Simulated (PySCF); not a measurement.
Isomers of C3H4F2, mass 78.028 u with the commonest isotopes. Method: PySCF 2.14.0, PBE0-D3(BJ)/def2-SVP geometry optimisation, gas phase. One conformer each, none proved a minimum here; rigid rotors.

Problem. Order these by dipole moment, largest first.
A. `[F:1]/[CH:2]=[CH:3]/[CH2:4][F:5]` with C2–C3–C4–F5 0°
B. `F/C(=C\F)C`
C. `FC1(F)CC1`

Solution. B (2.63 D), C (1.99 D), A (1.59 D).

Problem. Order these by rotational constant C, smallest first.
A. `[F:1]/[CH:2]=[CH:3]/[CH2:4][F:5]` with C2–C3–C4–F5 0°
B. `FC1(F)CC1`
C. `F[C@@H]1C[C@@H]1F`
D. `C/C(F)=C/F`

Solution. A (2251 MHz), D (2765 MHz), C (3695 MHz), B (4264 MHz).

Problem. Order these by rotational constant B, smallest first.
A. `F[C@@H]1C[C@@H]1F`
B. `FC1(F)CC1`
C. `C/C(F)=C/F`
D. `[F:1]/[CH:2]=[CH:3]/[CH2:4][F:5]` with C2–C3–C4–F5 0°

Solution. D (2571 MHz), C (3747 MHz), A (4998 MHz), B (5604 MHz).

```tsv
SMILES	point group	Ia (u·Å²)	Ib (u·Å²)	Ic (u·Å²)	κ	μa (D)	μb (D)	μc (D)
C/C(F)=C/F	Cs	51.07	134.89	182.78	-0.72	1.66	2.04	0.00
F/C=C/CF	Cs	31.19	196.54	224.54	-0.95	0.86	1.34	0.00
F[C@@H]1C[C@@H]1F	Cs	63.01	101.12	136.77	-0.40	0.00	2.38	1.09
FC1(F)CC1	C2v	69.66	90.18	118.53	-0.10	1.99	0.01	0.00
```

Cost: 4 timed runs behind this (PBE0-D3(BJ)/def2-SVP geometry optimisation; inputs of 9 atoms) took 12 to 20 s of wall time each, on one thread (processor not recorded).
